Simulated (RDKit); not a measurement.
Input file for RDKit: MMFF94 on CH2O (SMILES C=O).

```python
from rdkit import Chem
from rdkit.Chem import AllChem, rdDetermineBonds

blocks = [
'''4

C    -0.25321808   -0.45479510    3.93459398
O     0.06094944    0.09216306    4.95359850
H    -1.22693388   -0.26839143    3.44086533
H     0.41113854   -1.17994823    3.42537333
''',
]
mol = None
for b in blocks:
    f = Chem.MolFromXYZBlock(b)
    rdDetermineBonds.DetermineBonds(f, charge=0)
    mol = f if mol is None else Chem.CombineMols(mol, f)
Chem.SanitizeMol(mol)
print(Chem.MolToSmiles(Chem.RemoveHs(mol)))
ff = AllChem.MMFFGetMoleculeForceField(mol, AllChem.MMFFGetMoleculeProperties(mol), nonBondedThresh=100.0, ignoreInterfragInteractions=False)
e = ff.CalcEnergy()
print(f'MMFF94 energy {e:.6f} kcal/mol')
```

It printed:

```
C=O
MMFF94 energy 0.746498 kcal/mol
```

The run finished.

Cost: about 0.03 core-seconds (a rough figure).
